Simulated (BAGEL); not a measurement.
# UHF/STO-3G (density fitting with qzvpp-jkfit) run of C4H2N (SMILES N#CC1=[C]C1)

What is the vertical electron affinity of C4H2N at UHF/STO-3G (density fitting with qzvpp-jkfit)? 

The results are computed with BAGEL 1.2.2.

2 further runs of the same task are left out: 2 set aside as unsound or not needed. Runs told in other sessions of the task aren't counted.

**1. The molecule**

C4H2N has 7 atoms, charge 0, and is taken as a doublet. SMILES: `N#CC1=[C]C1`. Geometry: relaxed at GFN2-xTB.

Bond lengths: N1–C2 1.152 Å, C2–C3 1.364 Å, C3–C4 1.298 Å, C3–C5 1.602 Å, C4–C5 1.464 Å, C5–H6 1.083 Å, C5–H7 1.083 Å. Some angles: N1–C2–C3 179.1°, C2–C3–C4 160.0°, C2–C3–C5 140.4°, C4–C3–C5 59.5°, C3–C4–C5 70.6°, C3–C5–C4 49.8°, C3–C5–H6 117.7°, C3–C5–H7 117.7°, C4–C5–H6 120.5°, C4–C5–H7 120.5°.

**2. A single-point energy at UHF/STO-3G (density fitting with qzvpp-jkfit)**

File calc.json:

```json
{ "bagel": [

{
  "title": "molecule",
  "basis": "sto-3g",
  "df_basis": "qzvpp-jkfit",
  "angstrom": true,
  "geometry": [
    { "atom": "N", "xyz": [    0.548240,   -2.605450,    0.767450 ] },
    { "atom": "C", "xyz": [    0.136120,   -1.544100,    0.589820 ] },
    { "atom": "C", "xyz": [   -0.334690,   -0.284000,    0.366320 ] },
    { "atom": "C", "xyz": [   -1.093560,    0.766600,    0.443280 ] },
    { "atom": "C", "xyz": [    0.016310,    1.035200,   -0.472800 ] },
    { "atom": "H", "xyz": [    0.864240,    1.626360,   -0.149460 ] },
    { "atom": "H", "xyz": [   -0.136660,    1.005390,   -1.544600 ] }
  ]
},
{
  "title": "uhf",
  "charge": 0,
  "nopen": 1
},
{
  "title": "print",
  "file": "orbitals.molden",
  "orbitals": true
}

]}
```

Launch:

```
BAGEL_NUM_THREADS=1 BAGEL calc.json > calc.out
```

Standard output:

```text
* using 1 threads per process

  ===============================================================
  ===============================================================

  *** Geometry ***

  { "atom" : "N", "xyz" : [      1.036023,     -4.923587,      1.450270 ] },
  { "atom" : "C", "xyz" : [      0.257230,     -2.917926,      1.114598 ] },
  { "atom" : "C", "xyz" : [     -0.632472,     -0.536682,      0.692244 ] },
  { "atom" : "C", "xyz" : [     -2.066529,      1.448664,      0.837678 ] },
  { "atom" : "C", "xyz" : [      0.030821,      1.956244,     -0.893463 ] },
  { "atom" : "H", "xyz" : [      1.633177,      3.073375,     -0.282438 ] },
  { "atom" : "H", "xyz" : [     -0.258250,      1.899912,     -2.918871 ] },

  Number of auxiliary basis functions:      413

  Since a DF basis is specified, we compute 2- and 3-index integrals:
    o Being stored without compression. Storage requirement is 0.002 GB

  Number of basis functions:       27
  Number of electrons      :       33

    * METHOD: MOLECULE                             0.12

  *** Open-shell HF ***

  === Nuclear Repulsion ===
   122.7537661258

      * DIIS with orbital gradients will be used.

  === UHF iteration (sto-3g) ===
      0       -204.11103570          0.05549177           0.02
      1       -204.17748650          0.05161241           0.02
      2       -204.19911576          0.04831546           0.02
      3       -204.28538675          0.00332722           0.02
      4       -204.28813413          0.00211196           0.02
      5       -204.29027639          0.00133100           0.02
      6       -204.29217191          0.00072264           0.02
      7       -204.29361963          0.00055284           0.02
      8       -204.29616540          0.00042988           0.02
      9       -204.29943850          0.00038602           0.02
     10       -204.30092494          0.00036673           0.02
     11       -204.30216196          0.00033886           0.02
     12       -204.30477665          0.00026695           0.02
     13       -204.30551782          0.00022970           0.02
     14       -204.30657124          0.00019513           0.02
     15       -204.30754173          0.00015496           0.02
     16       -204.30814127          0.00011629           0.02
     17       -204.30818381          0.00006729           0.02
     18       -204.30832982          0.00005817           0.02
     19       -204.30838265          0.00005338           0.02
     20       -204.30852352          0.00004317           0.02
     21       -204.30861434          0.00003164           0.02
     22       -204.30863324          0.00002209           0.02
     23       -204.30864726          0.00001053           0.02
     24       -204.30864743          0.00000737           0.02
     25       -204.30864752          0.00000324           0.02
     26       -204.30864747          0.00000197           0.02
     27       -204.30864752          0.00000153           0.02
     28       -204.30864757          0.00000113           0.02
     29       -204.30864761          0.00000094           0.02
     30       -204.30864766          0.00000055           0.02
     31       -204.30864767          0.00000030           0.02
     32       -204.30864767          0.00000019           0.02
     33       -204.30864768          0.00000014           0.02
     34       -204.30864768          0.00000007           0.02
     35       -204.30864768          0.00000005           0.02
     36       -204.30864768          0.00000004           0.02
     37       -204.30864768          0.00000003           0.02
     38       -204.30864768          0.00000002           0.02
     39       -204.30864768          0.00000001           0.02
     40       -204.30864768          0.00000001           0.02
     41       -204.30864768          0.00000001           0.02
    * SCF iteration converged.

    * S^2 (UHF) is 1.4439

    * Permanent dipole moment:
           (    0.235824,    -0.894904,     0.229678) a.u.

    * METHOD: UHF                                  1.01

    * METHOD: PRINT                                0.00

  ===============================================================
```

Run time: 1.3 s. Hardware: 1 thread of Arm Neoverse V1, shared host.

**3. The singlet anion**

File job.json:

```json
{ "bagel" : [

{
  "title" : "molecule",
  "basis" : "sto-3g",
  "df_basis" : "qzvpp-jkfit",
  "angstrom" : "true",
  "geometry" : [
    { "atom" : "N", "xyz" : [       0.548240,      -2.605450,       0.767450 ] },
    { "atom" : "C", "xyz" : [       0.136120,      -1.544100,       0.589820 ] },
    { "atom" : "C", "xyz" : [      -0.334690,      -0.284000,       0.366320 ] },
    { "atom" : "C", "xyz" : [      -1.093560,       0.766600,       0.443280 ] },
    { "atom" : "C", "xyz" : [       0.016310,       1.035200,      -0.472800 ] },
    { "atom" : "H", "xyz" : [       0.864240,       1.626360,      -0.149460 ] },
    { "atom" : "H", "xyz" : [      -0.136660,       1.005390,      -1.544600 ] }
  ]
},

{
  "title" : "hf",
  "charge" : -1
},

{
  "title" : "print",
  "file" : "orbitals.molden",
  "orbitals" : "true"
}

]}
```

Launch:

```
BAGEL_NUM_THREADS=1 BAGEL job.json > job.out
```

Standard output:

```text
* using 1 threads per process

  ===============================================================
  ===============================================================

  *** Geometry ***

  { "atom" : "N", "xyz" : [      1.036023,     -4.923587,      1.450270 ] },
  { "atom" : "C", "xyz" : [      0.257230,     -2.917926,      1.114598 ] },
  { "atom" : "C", "xyz" : [     -0.632472,     -0.536682,      0.692244 ] },
  { "atom" : "C", "xyz" : [     -2.066529,      1.448664,      0.837678 ] },
  { "atom" : "C", "xyz" : [      0.030821,      1.956244,     -0.893463 ] },
  { "atom" : "H", "xyz" : [      1.633177,      3.073375,     -0.282438 ] },
  { "atom" : "H", "xyz" : [     -0.258250,      1.899912,     -2.918871 ] },

  Number of auxiliary basis functions:      413

  Since a DF basis is specified, we compute 2- and 3-index integrals:
    o Being stored without compression. Storage requirement is 0.002 GB

  Number of basis functions:       27
  Number of electrons      :       33

    * METHOD: MOLECULE                             0.12

  *** RHF ***

  === Nuclear Repulsion ===
   122.7537661258

      * DIIS with orbital gradients will be used.

  === RHF iteration (sto-3g) ===
      0       -204.06806087          0.02531846           0.01
      1       -204.12452072          0.02111794           0.01
      2       -204.19173600          0.00253611           0.01
      3       -204.19443757          0.00089894           0.01
      4       -204.19492001          0.00040268           0.01
      5       -204.19504408          0.00018127           0.01
      6       -204.19506660          0.00009035           0.01
      7       -204.19507121          0.00004012           0.01
      8       -204.19507233          0.00001205           0.01
      9       -204.19507241          0.00000489           0.01
     10       -204.19507242          0.00000227           0.01
     11       -204.19507242          0.00000089           0.01
     12       -204.19507242          0.00000040           0.01
     13       -204.19507242          0.00000022           0.01
     14       -204.19507242          0.00000012           0.01
     15       -204.19507242          0.00000006           0.01
     16       -204.19507242          0.00000002           0.01
     17       -204.19507242          0.00000001           0.01
     18       -204.19507242          0.00000001           0.01
    * SCF iteration converged.

    * Permanent dipole moment:
           (   -0.626996,     0.197768,     0.362240) a.u.

    * METHOD: HF                                   0.27

    * METHOD: PRINT                                0.00

  ===============================================================
```

It took 0.52 s on 1 thread of Arm Neoverse V1, shared host.

**4. What came out**

At UHF/STO-3G (density fitting with qzvpp-jkfit):

| quantity | value |
| --- | --- |
| doublet C4H2N: total energy | -204.30865 Eh |
| doublet C4H2N: dipole moment | 2.42 D |
| doublet C4H2N: ⟨S²⟩ | 1.444 |
| singlet anion: total energy | -204.19507 Eh |
| singlet anion: HOMO energy | 1.09 eV |
| singlet anion: LUMO energy | 14.10 eV |
| singlet anion: HOMO–LUMO gap (to an unbound level, set by the basis) | 13.01 eV |
| vertical electron affinity (to the singlet anion) | -3.091 eV |

The anion lies 3.09 eV (71 kcal/mol) above the neutral: the electron isn't bound at this level, and such a value depends on the basis. Without diffuse functions anions come out too high. Hartree–Fock misses the correlation that binds many anions. In a minimal basis such a difference can be off by several eV, whatever the method. ⟨S²⟩ (doublet C4H2N) is 1.44 where a pure doublet has 0.75: the reference is spin-contaminated. The HOMO (singlet anion) lies at positive energy, 1.09 eV: the electron is unbound at this level or held by a compact basis; values depend on the basis.
